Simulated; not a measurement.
Starting geometry of a relaxation: SiH3, start shape: trigonal planar.

```xyz
4

Si     0.0000     0.0000     0.0000
H      1.4914     0.0000     0.0000
H     -0.7457     1.2916     0.0000
H     -0.7457    -1.2916     0.0000
```
Charge 0, spin multiplicity 2.

**Question.** What does the optimisation end at, by frozen-core CCSD(T)/def2-TZVP, unrestricted?

**Answer.** After 3 energy evaluations the energy has fallen by 0.34 kcal/mol and the intended bonds are there, in a shape that is trigonal planar. The end point (D3h): first-order saddle, 763i cm⁻¹. The lowest imaginary mode moves mainly H2, H3, H4. The symmetry of the start probably held the run here.
Pushed off the saddle, the structure relaxes by a further 5.35 kcal/mol and now the bonds are those of the previous point, in a shape that is pyramidal, angles summing to 334° (now against before: sorted bond angles differing by up to 9°). The end point (C3v): minimum.

Final distances Si1–H2 1.482 Å, Si1–H3 1.482 Å, Si1–H4 1.482 Å; angles at Si1 111, 111, 111°.

At the end point <S²> of the reference = 0.75. Bonds are judged by distance (1.2 times the sum of covalent radii, 1.32 for bridging hydrogen, 1.5 where pieces are held stiffly; atoms across a flat four-ring of two O, N, S or halogen bridges, and doubly bridged s-block atoms, are not joined).
